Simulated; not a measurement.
From input file to script: C2O2, SMILES O=C=C=O.

```yaml
crystal:
  periodic: [false, false, false]
  atoms:
    - { symbol: O, position_ang: [-0.04, -0.0307, 1.7856] }
    - { symbol: C, position_ang: [-0.0387, -0.0022, 0.5961] }
    - { symbol: C, position_ang: [-0.0131, -0.0115, -0.6177] }
    - { symbol: O, position_ang: [0.1473, -0.0159, -1.7842] }
basis:
  gaussian: { orbitals: cc-pVTZ }
correlation:
  method: rpa
```

The program run on that file:
```console
$ dft run input.yaml --threads 1 --pin off --max-ram 4096MiB --backend cpu --events-out ev --progress --plain --runs-dir out
Engine: dft, aarch64-unknown-linux-gnu
Functional definition: HF
  exchange = exact_x
  correlation = 0
730 factors; integrals over basis functions are off by at most 1.3e-3 eV
mean field evaluation 1: about -6131.1693 eV, gradient 3.4e1 eV
mean field evaluation 2: about -6131.1724 eV, gradient 3.4e1 eV
mean field evaluation 4: about -6133.5101 eV, gradient 3.7e0 eV
mean field evaluation 8: about -6133.5665 eV, gradient 2.1e-1 eV
mean field evaluation 16: about -6133.5693 eV, gradient 2.6e-3 eV
mean field evaluation 32: about -6133.5691 eV, gradient 5.2e-2 eV
mean field evaluation 64: about -6132.7135 eV, gradient 1.4e1 eV
mean field -6133.56933546 eV, -225.4045155956 hartree, gradient 2.6e-6 eV, S^2 0.000000; 4 other end points of the search recorded, 0 dependent functions left out; unrestricted orbitals would lower it
4 core orbitals not correlated: weight in the atoms' cores, before any rotation towards them, 1.000 or more for the frozen orbitals, at most 0.000 for the correlated occupied ones
reference -6133.56933546 eV, -225.4045155956 hartree; 10, 10 occupied and 106, 106 virtual orbitals, 730 factors
Total energy: -6155.90068857 eV, -226.2251776856 hartree
```

`run_energy.py`:
```python
'''Single point of C2O2 in a Gaussian basis.'''

import dft as az


def main() -> None:
    geometry_ang = [
        ('O', (-0.04, -0.0307, 1.7856)),
        ('C', (-0.0387, -0.0022, 0.5961)),
        ('C', (-0.0131, -0.0115, -0.6177)),
        ('O', (0.1473, -0.0159, -1.7842)),
    ]
    system = az.Crystal.molecule()
    for symbol, xyz in geometry_ang:
        system = system.atom(symbol, xyz)

    job = (
        system.calculation()
        .basis(gaussian='cc-pVTZ')
        .correlation('rpa')
    )
    out = job.run(threads=1)
    summary = out.report

    for key in ('converged', 'free_energy_ev', 'reference_energy_ev', 'n_frozen', 'n_occupied', 'n_virtual'):
        print(f'{key:22s} {summary[key]}')

    parts = summary['correlation']
    for name in ('random_phase', 'coupled_cluster', 'perturbative'):
        if name in parts:
            print(f'{name:16s} {parts[name]["energy"]["hartree"]:12.7f} Ha')
    if 'second_order' in parts:
        pair = parts['second_order']
        print(f'MP2 same spin {pair["same_spin"]["hartree"]:.7f} Ha, opposite spin {pair["opposite_spin"]["hartree"]:.7f} Ha')


if __name__ == '__main__':
    main()
```

Running `python run_energy.py` prints:
```text
converged              True
free_energy_ev         -6155.900688569329
reference_energy_ev    -6133.56933546241
n_frozen               4
n_occupied             [10, 10]
n_virtual              [106, 106]
random_phase       -0.8206621 Ha
```

The settings weren't tested for convergence. The geometry is a force-field or estimated start, not a minimum of this method, and the basis set is short of its limit. It ran for 5.8 s on 1 thread of Arm Neoverse V1, with other jobs on the host, peak memory 0.21 GiB.

(Lines on the test bed's own set-up are left out of the output.)
